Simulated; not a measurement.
One change: `FCC1CC1` becomes `CC1CC1`.

PBE0-D4/def2-TZVP geometries, multiplicity 1. Each molecule was computed in one conformer, which needn't be the lowest.

| property | `FCC1CC1` |
| --- | --- |
| HOMO energy (PBE/def2-TZVPP) / eV | -7.11 |
| size of the dipole moment (B3LYP/def2-TZVPP) / D | 1.92 |
| HOMO energy (B3LYP/def2-TZVPP) / eV | -8.25 |
| zero-point energy (PBE0-D4/def2-TZVP) / kJ/mol | 270.5 |
| HOMO–LUMO gap (B3LYP/def2-TZVPP) / eV | 9.43 |
| HOMO energy (PBE0/def2-TZVPP) / eV | -8.46 |

**Question.** What does the change do to each property? (Estimate.)

**Answer.** The program gave:
```csv
property,`CC1CC1`,shift
HOMO energy (PBE/def2-TZVPP) / eV,-6.60,0.51
size of the dipole moment (B3LYP/def2-TZVPP) / D,0.14,-1.78
HOMO energy (B3LYP/def2-TZVPP) / eV,-7.68,0.57
zero-point energy (PBE0-D4/def2-TZVP) / kJ/mol,288.0,17.5
HOMO–LUMO gap (B3LYP/def2-TZVPP) / eV,8.91,-0.52
HOMO energy (PBE0/def2-TZVPP) / eV,-7.89,0.57
```

With PBE0 the HOMO rises by 0.57 eV and the LUMO rises by 0.05 eV, so the gap narrows by about 0.52 eV. PBE moves the HOMO by 0.51 eV and ωB97M-V by 0.59 eV. Dipoles are sizes alone; their direction can turn.

B3LYP here is the variant with VWN-RPA as its local correlation; programs differ in this.

Positive LUMOs are unbound, so they and the gaps depend on the basis.

Wall-clock times of runs on species here (12 atoms): PBE0-D4/def2-TZVPP single point (2 runs), 2.6 to 3.6 s each; B97M-V/def2-TZVPP single point (2 runs), 8.5 to 15 s each; PBE0-D4/def2-TZVP relaxation (2 runs), 20 to 22 s each; PBE0-D4/def2-TZVP vibrational analysis (2 runs), 2.2 to 3.2 min each. They ran on 2 to 4 threads of Arm Neoverse V1 (where recorded). Some hosts were shared with other jobs. The program was a development build.
